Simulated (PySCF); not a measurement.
# Core-level binding energies of `F/C=C\C(F)F`

C3H3F3.
Cartesian coordinates in Å at the GFN2-xTB level; atoms count from 1:
```xyz
9
C3H3F3 angstrom
F      1.3481    1.3534   -0.7800
C      1.3855    0.2162   -0.0839
C      0.2925   -0.4328    0.2730
C     -1.0909    0.0342   -0.0627
F     -1.8201    0.2077    1.0690
F     -1.7472   -0.9085   -0.7857
H      2.3965   -0.0917    0.1398
H      0.3604   -1.3483    0.8364
H     -1.1111    0.9758   -0.6311
```

Method: delta-SCF UKS SCAN, pcX-2 on the ionised atom, pcseg-1 elsewhere, spin-free X2C (PySCF). These are vertical core ionisation energies against the vacuum level, from separate self-consistent calculations with and without the core hole.

Q: List the computed XPS lines with their assignment.

A: 
```tsv
atom(s)	bonded to	level	binding energy (eV)	above the level's lowest (eV)	count
C3	C (double bond), C and H	C 1s	291.45	0.00	1
C2	F, C (double bond) and H	C 1s	293.80	+2.35	1
C4	2 F, C and H	C 1s	295.98	+4.53	1
F5/F6	C	F 1s	693.16	0.00	2
F1	C	F 1s	693.88	+0.72	1
```

Lowest listed C 1s: C3, bonded to C (double bond), C and H. Highest, 4.53 eV above it: C4, bonded to 2 F, C and H. The widest gap between neighbouring values is 2.35 eV, between 291.45 and 293.80 eV. Summing the Pauling electronegativity differences to the bonded atoms, each weighted by its formal bond order, gives -0.35 for the lowest site and +2.51 for the highest; no listed site has a larger sum than the highest.

The listed F 1s values span 0.72 eV, from F5/F6 (bonded to C) to F1 (bonded to C). Summing the Pauling electronegativity differences to the bonded atoms, each weighted by its formal bond order, gives -1.43 for the lowest site and -1.43 for the highest; the sum is the same at every site.

Q: Which photon wavelength matches the F 1s of F5/F6 threshold?

A: λ = hc/E = 12398.42 eV Å / 693.16 eV = 17.887 Å.

Q: Which photon energy gives electrons from F 1s of F5/F6 a kinetic energy of 20 eV, and what is their de Broglie wavelength?

A: hν = 693.16 + 20 = 713.16 eV, recoil neglected; λ = 12.264 Å/√(E/eV) = 2.74 Å.

Atoms equivalent by their bonding share one computed value, that of the first of them. One conformer (not necessarily the lowest) at the GFN2-xTB geometry, without solvent, vibrations or thermal averaging.

Timing: the PySCF run behind this (9 atoms in its input) took 56 s on one thread of Arm Neoverse N1, with a peak memory of 0.45 GiB. The host was shared, so the time is rough.
